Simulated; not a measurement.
Reaction (substitution at a C–F bond): `CC1(F)OCO1` + NH₃ → `CC1(N)OCO1` + H–F

Program: an electronic-structure code. Geometries: PBE0-D4/def2-TZVP. ΔE: electronic, gas phase. CBS: MP2 limit from def2 TZ/QZ plus the TZ coupled-cluster correction, frozen cores. This one scheme is used for every species. DFT in def2-TZVPP. Each species was taken in one conformer, which may not be the lowest.

CCSD(T)/CBS gives -0.3 kJ/mol.

Q: Another level gave +11.4 kJ/mol. Which?
A. PBE/def2-TZVPP
B. PBE-D4/def2-TZVPP
C. SCS-MP2/def2-TZVPP
D. HF/def2-TZVPP

A: A. PBE 11.4, PBE-D4 6.7, SCS-MP2/def2-TZVPP 1.7, HF/def2-TZVPP 23.2 kJ/mol.

Largest T1 diagnostic among the species: 0.012.

The D4 term adds −7.4 kJ/mol with B3LYP and −4.0 kJ/mol with PBE0; it sums over pairs of atoms, weighted by their polarisabilities, and B3LYP, whose exchange is more repulsive, gets the larger term. In def2-TZVPP, CCSD(T) changes the Hartree–Fock value by −19.9 kJ/mol (the triples alone add −2.1 kJ/mol) and MP2 changes it by −28.0 kJ/mol.

B3LYP here is the variant with VWN-RPA as its local correlation; programs differ in this.

CCSD(T)/CBS has its own doubt, a few kJ/mol and more with outer-core shells, so smaller differences from it don't rank the levels.

Wall times of runs on species here (2 to 13 atoms): PBE0-D4/def2-TZVPP single point (4 runs), 0.15 to 2.6 s each; CCSD(T)/def2-TZVPP single point (4 runs), 0.25 s to 4.7 min each. They ran on 2 to 4 threads of AMD EPYC 7R13 or Arm Neoverse V2 (where recorded). Some hosts were shared with other jobs. The program was a development build.
